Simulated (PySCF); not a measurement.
Computed with PBE-D3(BJ)/def2-TZVP // PBE0-D3(BJ)/def2-SVP (PySCF). All species are isolated molecules in the gas phase. Delta-SCF ions had no search for a lower state. 

Reference species (SMILES): `c1ccncc1` (neutral, multiplicity 1).

dipole moment: 2.15 D
vertical ionisation energy (Delta-SCF): 9.26 eV

Changed species: `O(C)C` (free base O(CH3)2; the reference has free base pyridine).

Problem. Give the shifts of the dipole moment and vertical ionisation energy (Delta-SCF).

Solution. the dipole moment decreases by 1.09 D, to 1.06 D; the vertical ionisation energy (Delta-SCF) rises by 0.45 eV, to 9.71 eV.
